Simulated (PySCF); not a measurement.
Predicted microwave data (PBE0-D3(BJ)/def2-SVP geometry optimisation, gas phase in PySCF 2.14.0) for one isomer of C3H6O2:

```
Rotational constants : A = 14312, B = 2833, C = 2604 MHz
Dipole components    : |μa| = 1.92 D, |μb| = 0.21 D, |μc| = 0.14 D
Inertial defect      : -19.65 u·Å²
κ                    : -0.96
```

Task: Which structure is it? (One computed conformer of each.)
A. `[CH3:1][O:2][C:3]([CH3:4])=[O:5]` with C1–O2–C3–C4 179° (methyl acetate)
B. `[CH3:1][O:2][CH2:3][CH:4]=[O:5]` with C1–O2–C3–C4 -76°, O2–C3–C4–O5 162° (methoxyacetaldehyde)
C. `[OH:1][CH:2]1[CH2:3][O:4][CH2:5]1` with H–O1–C2–C3 50°, O1–C2–C3–O4 -131°, C2–C3–O4–C5 10°, C3–O4–C5–C2 -10°, O1–C2–C5–O4 131°

Result: B. It is COCC=O, a near-prolate asymmetric top, point group C1. The candidates at the same level (rigid rotor, commonest isotopes):

```csv
SMILES,A (MHz),B (MHz),C (MHz),μa (D),μb (D),μc (D),Δ (u·Å²),point group,rotor
COCC=O,14312,2833,2604,1.92,0.21,0.14,-19.65,C1,near-prolate asymmetric top
OC1COC1,11010,4531,3652,0.61,0.00,0.48,-19.08,Cs,asymmetric top
COC(C)=O,10314,4207,3105,0.41,1.75,0.03,-6.36,near Cs,asymmetric top
```

`OC1COC1` has B 60 % too high; `COC(C)=O` has B 49 % too high. No structure here is proved a minimum.

Time and hardware: 3 timed runs behind this (PBE0-D3(BJ)/def2-SVP geometry optimisation; inputs of 11 atoms) needed 25 to 32 s of wall time each, on one thread (processor not recorded).
